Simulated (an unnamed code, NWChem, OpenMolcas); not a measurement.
# Abstraction of H: BH2(OH) + CCl2F → BH(OH) + CHCl2F

Species: BH2(OH), singlet; CCl2F (dichlorofluoromethyl radical) `F[C](Cl)Cl`, doublet; BH(OH), doublet; CHCl2F (dichlorofluoromethane) `FC(Cl)Cl`, singlet. A radical takes H: the energy is the difference in strength between the B–H bond broken and the C–H bond made.

Shapes, held fixed at every level: PBE0-D4/def2-TZVP. Flexible molecules stand in one conformer, not always the lowest. Programs: unnamed code, NWChem 7.3.0, OpenMolcas 26.06. A level may come from different programs for different species; with the same settings they agree closely. The zero-point and thermal change to 298 K, harmonic and unscaled (PBE0-D4/def2-TZVP), is +3.8 kJ/mol.

| level | kind | ΔH(298 K) (kJ/mol) | less CCSD(T)/CBS estimate |
| --- | --- | --- | --- |
| HF/def2-TZVPP | Hartree–Fock | +31.0 | +5.7 |
| PBE-D4/def2-TZVPP | GGA | +32.0 | +6.7 |
| r2SCAN-D4/def2-TZVPP | meta-GGA | +32.0 | +6.7 |
| PBE0/def2-SVP | global hybrid | +32.1 | +6.8 |
| B3LYP-D4/def2-TZVPP | global hybrid | +35.5 | +10.2 |
| BHLYP-D4/def2-TZVPP | global hybrid | +35.0 | +9.7 |
| CCSD/def2-TZVPP | coupled cluster or CI | +26.9 | +1.6 |
| CCSD(T)/CBS estimate | coupled cluster or CI | +25.3 | 0.0 |

The highest level, CCSD(T)/CBS estimate, gives ΔH(298 K) = +25.3 kJ/mol; the levels span +25.3 to +35.5. The column of differences is taken from that level and isn't an error. No measured value is set beside it here. Open shells run unrestricted. The CBS estimate extrapolates MP2 from def2-TZVPP and def2-QZVPP and adds CCSD(T) − MP2 in the triple-zeta set, cores frozen.

Timing (inputs of 4 to 5 atoms), wall time: PBE-D4/def2-TZVPP single point in the unnamed code (4 runs), 0.75 to 2.1 s each on 2 threads; PBE0-D4/def2-TZVP vibrational analysis in the unnamed code (4 runs), 13 to 36 s each on 2 threads. Some hosts were shared, and the unnamed code was a development build.
